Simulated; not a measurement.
Species: C$_{7}$H$_{13}$, charge 0, multiplicity 2. It need not be the lowest isomer of its formula. SMILES: C[C]1C[C@@H](C)CC1
Coordinates optimised at B3LYP-D3(BJ)/def2-TZVP:
```
C
H 1 1.0958
H 1 1.1048 2 105.67
C 1 1.4931 2 113.17 3 122.04
C 4 1.4819 1 124.54 2 -51.39
H 5 1.0933 4 111.80 1 34.78
H 5 1.0937 6 108.07 4 -123.35
H 5 1.1025 6 106.50 7 -113.95
C 4 1.4982 5 124.02 6 -156.92
H 9 1.0968 4 112.72 5 -40.62
H 9 1.1008 10 105.51 4 -121.43
C 9 1.5388 10 112.53 11 -121.09
H 12 1.0911 9 113.45 10 87.37
H 12 1.0947 13 107.33 9 121.28
C 12 1.5378 13 112.72 14 119.92
H 15 1.0961 12 107.90 13 46.76
C 15 1.5209 16 108.78 1 -124.91
H 17 1.0923 15 111.41 16 60.24
H 17 1.0924 18 107.71 15 122.40
H 17 1.0934 18 107.77 19 116.04
```
Charge 0, spin multiplicity 2.


Quantity: enthalpy of formation at 298 K (from the atomisation energy, B3LYP-D3(BJ)/def2-TZVP harmonic zero-point and thermal terms from the program, and the atoms' enthalpies of formation in the G2/97 table; no spin-orbit terms, and no core term in the frozen-core levels), in kJ/mol. Correlated levels leave the core frozen unless marked. Open shells are spin-unrestricted. Spin-orbit coupling is left out. Non-relativistic. The coupled-cluster limit lacks core correlation, which all-electron functionals hold. CBS(X,Y): correlation extrapolated as X^-3; Hartree-Fock from the larger set. [CCSD(T)-MP2]/basis is that difference in the basis named.

| level | program | enthalpy of formation at 298 K (kJ/mol) |
|---|---|---|
| HF/STO-3G | unnamed code | 430.1 |

**Question.** What does RI-MP2/CBS(cc-pVTZ,cc-pVQZ)+[CCSD(T)-MP2]/cc-pVTZ give?

**Answer.** 55.3 kJ/mol, so HF/STO-3G differs from it by 374.8 kJ/mol.
